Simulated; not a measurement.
Rock-salt SrSe, treated with HSE06+SOC (PAW).

Excerpt of the program's output:

```
WARN output.stress: scf.exx.energy_threshold = 1e-6 eV is looser than the 2e-8 eV advised for a stress under a hybrid functional (1e-8 eV for each atom of the …
Crystal: 2 atoms, lattice volume = 60.568 Å³
Basis set: ecut = 460 eV, 1363 PW (Γ), exchange–correlation on 64×64×64 points (8 copies of the dense FFT grid, shifted against one another)
Bands: 34, of which v1, the nominal top of the filled ones, is band 26 counted from 1 (25 counted from 0)
Symmetry: 48 space group operations + 48 with time reversal
k-points: 16 of 216
Initial density: superposition of atomic densities (chi_scale 0.1, normalization cell, long waves kept (reshape's long-wave potential 0.00 eV rms))
Crystal: 2 atoms, lattice volume = 60.568 Å³
Initial density: handed on by an earlier stage of this run
Crystal: 2 atoms, lattice volume = 60.568 Å³
SCF 3 converged in 8 iterations: F = -9020.111687 eV  dr2 = 5.54e-12
Free energy (F): -9020.111687 eV
Internal energy: -9020.111687 eV  (E = F + TS)
E sigma→0 (E₀):  -9020.111687 eV
Fermi energy:    7.694534 eV
--- Forces (eV/Å), atoms counted from 1 ---
  atom   1  Sr    -0.00000000     0.00000000    -0.00000000
  atom   2  Se    -0.00000000    -0.00000000    -0.00000000
--- Stress (GPa, compression-positive) ---
        0.805561      -0.000000      -0.000000
        0.000000       0.805561      -0.000000
       -0.000000      -0.000000       0.805561
  P = ⅓ Tr σ = 0.8056 GPa (8.056 kbar)
```

Q: Write an input file that could have produced this run (the log leaves some choices open).

A: Several could match; the one computed here: 
Input:
```yaml
crystal:
  lattice:
    - [0.0, 3.117, 3.117]
    - [3.117, 0.0, 3.117]
    - [3.117, 3.117, 0.0]
  atoms:
    - { symbol: Sr, position: [0.0, 0.0, 0.0] }
    - { symbol: Se, position: [0.5, 0.5, 0.5] }
basis:
  ecutwfc: 460
  ecutrho_ratio: 4
  xc_grid: 2
kpoints:
  mp_grid: { grid: [6, 6, 6] }
hamiltonian:
  xc: hse06
  dispersion: none
  pseudopotentials: { kind: paw }
scf:
  occupations: { method: fermi_dirac, width: 0.01 }
  convergence: { dr2_threshold: 0.0000000002 }
output:
  forces: true
  stress: true
  eigenvalues: true
magnetization:
  noncollinear: true
  spin_orbit: true
```

The PAW data were made under PBE.

Note: cell and atoms aren't relaxed at this level (pressure 0.8 GPa).
